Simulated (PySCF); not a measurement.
Job for PySCF: D3(BJ) and D4 dispersion corrections on C2H6 (SMILES CC).

```python
from pyscf import gto
from pyscf.dispersion import dftd3, dftd4

mol = gto.M(
    atom='''
    C     0.87883875    0.08670683    0.45526027
    C    -0.51024346    0.68180204    0.24485405
    H     1.55682397    0.36663610   -0.35335539
    H     0.84171862   -1.00329362    0.49444022
    H     1.32616653    0.43233309    1.38938324
    H    -0.47748493    1.77313645    0.22720046
    H    -1.19534105    0.38359377    1.04033541
    H    -0.94294756    0.35026877   -0.70095558
    ''',
    basis='def2-svp',
    charge=0, spin=0, verbose=0, max_memory=1800)
d3, d4 = {}, {}
for xc in ['hf', 'pbe', 'blyp', 'revpbe', 'tpss', 'r2scan', 'b3lyp', 'pbe0', 'bhlyp', 'camb3lyp', 'b2plyp']:
    d3[xc] = float(dftd3.DFTD3Dispersion(mol, xc=xc, version='d3bj', atm=False).get_dispersion()['energy'])
    print(f'D3(BJ) {xc:10s} {d3[xc]:14.8f} Eh')
for xc in ['hf', 'pbe', 'blyp', 'revpbe', 'tpss', 'r2scan', 'b3lyp', 'pbe0', 'bhlyp', 'camb3lyp', 'b2plyp']:
    d4[xc] = float(dftd4.DFTD4Dispersion(mol, xc={'camb3lyp': 'cam-b3lyp'}.get(xc, xc), atm=True).get_dispersion()['energy'])
    print(f'D4     {xc:10s} {d4[xc]:14.8f} Eh')
```

It printed:

```
D3(BJ) hf            -0.03122619 Eh
D3(BJ) pbe           -0.00330527 Eh
D3(BJ) blyp          -0.00673228 Eh
D3(BJ) revpbe        -0.00915788 Eh
D3(BJ) tpss          -0.00397119 Eh
D3(BJ) r2scan        -0.00083020 Eh
D3(BJ) b3lyp         -0.00541439 Eh
D3(BJ) pbe0          -0.00265365 Eh
D3(BJ) bhlyp         -0.00397726 Eh
D3(BJ) camb3lyp      -0.00214277 Eh
D3(BJ) b2plyp        -0.00230878 Eh
D4     hf            -0.01188072 Eh
D4     pbe           -0.00269269 Eh
D4     blyp          -0.00631956 Eh
D4     revpbe        -0.01110081 Eh
D4     tpss          -0.00366479 Eh
D4     r2scan        -0.00064882 Eh
D4     b3lyp         -0.00429259 Eh
D4     pbe0          -0.00219080 Eh
D4     bhlyp         -0.00271687 Eh
D4     camb3lyp      -0.00212968 Eh
D4     b2plyp        -0.00185466 Eh
```

The run finished.

Cost: roughly 0.010 core-seconds.
